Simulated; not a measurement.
Zinc-blende AlP, treated with r²SCAN (plane waves, PAW).

Numerical settings: plane-wave cutoff 600 eV, 12×12×12 k mesh, scalar-relativistic PAW data made under PBE.

Computed at the level's own relaxed cell.

Give the computed elastic constant C11, Voigt–Reuss–Hill shear modulus (Hill average), elastic constant C12 and elastic constant C44.


* **elastic constant C11**: 137 GPa
* **Voigt–Reuss–Hill shear modulus (Hill average)**: 51.6 GPa
* **elastic constant C12**: 67.1 GPa
* **elastic constant C44**: 66.8 GPa

Elastic constants are with the ions relaxed.

Static lattice: no zero-point or thermal effects.

It cost roughly 7 core-minutes of CPU time.

The program is a quantum-chemistry and plane-wave code.
